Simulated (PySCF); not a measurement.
Bonds broken one at a time in the series allyl-X. Gas-phase values, no solvent. One relaxed conformer stands for each flexible species; it need not be the lowest. Strings in code marks are SMILES.

The numbers are results of B3LYP-D3(BJ)/def2-TZVP // PBE0-D4/def2-TZVP run with PySCF, not measurements. B3LYP has the VWN-RPA correlation part, as in Gaussian. 

```csv
species,highest occupied spin orbital (eV)
whole molecule (`C=CCC` (C–C–C–C torsion 120°)),–
"whole molecule (`C=CCCC` (C–C–C–C torsion 120°, C–C–C–C torsion -65°))",–
whole molecule (`C=CCN`),–
"whole molecule (`C=CCC=O` (C–C–C–C torsion -120°, C–C–C–O torsion 132°))",–
radical fragment (`[CH2]S`),-4.95
radical fragment (`[SH]`),-7.17
radical fragment (`[S]CC=C` (C–C–C–S torsion 119°)),-6.45
radical fragment (`[SeH]`),-6.77
```
